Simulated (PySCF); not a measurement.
**doublet [MgF2]+ at 3 levels**

Wanted: a comparison of 3 runs (UBLYP/cc-pVTZ, UCAM-B3LYP/cc-pVTZ, UCCSD(T)/cc-pVTZ) of doublet [MgF2]+. Input form: a Python script.

The calculation is run with PySCF 2.14.0.

6 further runs of the same task are left out: 3 that didn't finish, 3 set aside as unsound or not needed. Runs told in other sessions of the task aren't counted.

## 1. The system as given

[MgF2]+: 3 atoms, total charge +1, spin state doublet. As SMILES of the parent species, `[F][Mg][F]`. Geometry: relaxed at PBE0-D4/def2-TZVP. That shape belongs to the parent species and isn't relaxed for this state.

Bond lengths: F1–Mg2 1.746 Å, Mg2–F3 1.746 Å. Angles: F1–Mg2–F3 180.0°.

## 2. A single-point energy at UBLYP/cc-pVTZ (run 1)

The input, calc.py:

```python
from pyscf import gto, dft

mol = gto.Mole()
mol.atom = '''
F     -1.414800     0.734800    -0.700800
Mg    -0.003600    -0.021600    -0.004400
F      1.407500    -0.778000     0.691900
'''
mol.max_memory = 1860
mol.basis = 'cc-pvtz'
mol.charge = 1
mol.spin = 1
mol.verbose = 3
mol.build()

myscf = dft.UKS(mol)
myscf.xc = 'blyp'
myscf.grids.level = 5
myscf.conv_tol = 1e-10
myscf.kernel()
if not myscf.converged:
    myscf = myscf.newton().run(myscf.mo_coeff, myscf.mo_occ)

e_final = myscf.e_tot
print('E = %.10f Eh' % e_final)
```

Command:

```bash
$ OMP_NUM_THREADS=1 python calc.py
```

Log:

```text
WARN: HOMO -0.467586117046999 >= LUMO -0.467586117047

WARN: HOMO -0.469799641984178 >= LUMO -0.468988392466334

WARN: HOMO -0.509587504841389 >= LUMO -0.509367080883843

SCF not converged.
SCF energy = -399.530534927408 after 50 cycles  <S^2> = 0.75278529  2S+1 = 2.0027834
converged SCF energy = -399.53053802505  <S^2> = 0.7527852  2S+1 = 2.0027833
E = -399.5305380250 Eh
```

Run time: 63 s. Hardware: 1 thread of Arm Neoverse V2, shared host; peak memory 0.6 GiB.

## 3. The energy at UCAM-B3LYP/cc-pVTZ (run 2)

The input, run.py:

```python
from pyscf import gto, dft

mol = gto.M(
    atom='''
F     -1.414800     0.734800    -0.700800
Mg    -0.003600    -0.021600    -0.004400
F      1.407500    -0.778000     0.691900
''',
    basis='cc-pvtz',
    max_memory=1860,
    spin=1,
    verbose=4,
    charge=1,
)

myscf = dft.UKS(mol)
myscf.xc = 'cam-b3lyp'
myscf.grids.level = 5
myscf.conv_tol = 1e-10
myscf.kernel()
if not myscf.converged:
    myscf = myscf.newton().run(myscf.mo_coeff, myscf.mo_occ)

e_tot = myscf.e_tot
print('E(%s) = %.9f' % ('CAM-B3LYP', e_tot))
```

Command:

```bash
$ OMP_NUM_THREADS=1 python run.py
```

Log:

```text
PySCF version 2.14.0

[INPUT] num. atoms = 3
[INPUT] num. electrons = 29
[INPUT] charge = 1
[INPUT] spin (= nelec alpha-beta = 2S) = 1
[INPUT] symmetry False subgroup None
[INPUT] Mole.unit = angstrom
[INPUT] Symbol           X                Y                Z      unit          X                Y                Z       unit  Magmom
[INPUT]  1 F     -1.414800000000   0.734800000000  -0.700800000000 AA   -2.673584521035   1.388570756330  -1.324320068095 Bohr   0.0
[INPUT]  2 Mg    -0.003600000000  -0.021600000000  -0.004400000000 AA   -0.006803014048  -0.040818084291  -0.008314794948 Bohr   0.0
[INPUT]  3 F      1.407500000000  -0.778000000000   0.691900000000 AA    2.659789520325  -1.470206924912   1.307501505587 Bohr   0.0

[... 40 lines left out ...]
WARN: beta  nocc = 14  HOMO -0.570895824663627 >= LUMO -0.570895303824
[... 1 line left out ...]
WARN: HOMO -0.570895303823999 >= LUMO -0.570895303824
[... 50 lines left out ...]
converged SCF energy = -399.451751766831  <S^2> = 0.76019815  2S+1 = 2.0101723
E(CAM-B3LYP) = -399.451751767
```

It took 23 s on 1 thread of Arm Neoverse V2, shared host; peak memory 0.47 GiB.

## 4. A single-point energy at UCCSD(T)/cc-pVTZ (run 3)

The input, calc.py:

```python
from pyscf import gto, cc

system = gto.Mole()
system.atom = [
    ('F', (-1.414800, 0.734800, -0.700800)),
    ('Mg', (-0.003600, -0.021600, -0.004400)),
    ('F', (1.407500, -0.778000, 0.691900)),
]
system.verbose = 3
system.charge = 1
system.spin = 1
system.basis = 'cc-pvtz'
system.max_memory = 1860
system.build()

hf = system.UHF()
hf.conv_tol = 1e-10
hf.kernel()
if not hf.converged:
    hf = hf.newton().run(hf.mo_coeff, hf.mo_occ)

mycc = cc.CCSD(hf, frozen=3)
mycc.kernel()
e_t = mycc.ccsd_t()
etot = mycc.e_tot + e_t
print(f'total energy: {etot:.8f} hartree')
```

Command:

```bash
$ OMP_NUM_THREADS=1 python calc.py
```

Log:

```text
converged SCF energy = -398.211125268257  <S^2> = 0.8269891  2S+1 = 2.0755617
E(UCCSD) = -398.7643061481095  E_corr = -0.5531808798526509
UCCSD(T) correction = -0.0184033900606188
total energy: -398.78270954 hartree
```

Run time: 5.1 min. Hardware: 1 thread of Arm Neoverse V2, shared host; peak memory 3 GiB.

## 5. All runs side by side

| run | level | integration grid | frozen core orbitals | energy (Eh) | HOMO energy (eV) | LUMO energy (eV) | ⟨S²⟩ | wall time |
| --- | --- | --- | --- | --- | --- | --- | --- | --- |
| 1 | UBLYP/cc-pVTZ | 5 | – | -399.530538 | -16.40 | -16.34 | 0.753 | 63 s |
| 2 | UCAM-B3LYP/cc-pVTZ | 5 | – | -399.451752 | -17.75 | -14.96 | 0.760 | 23 s |
| 3 | UCCSD(T)/cc-pVTZ | – | 3 | -398.782710 | -16.08 | -11.59 | 0.827 | 5.1 min |

## 6. Summary of results

```
                                                         quantity          value
                                              run 3: total energy  -398.78271 Eh
run 3: HOMO energy (Hartree–Fock orbitals) (highest over α and β)      -16.08 eV
 run 3: LUMO energy (Hartree–Fock orbitals) (lowest over α and β)      -11.59 eV
               run 3: correlation energy (3 core orbitals frozen)     -571.6 mEh
                                            run 3: (T) correction     -18.40 mEh
                         run 3: ⟨S²⟩ of the reference determinant          0.827
                                             run 3: T1 diagnostic          0.023
```

**Reading.** Totals of different functionals can't be ranked against each other. All runs together took 6.5 min, the longest 5.1 min.
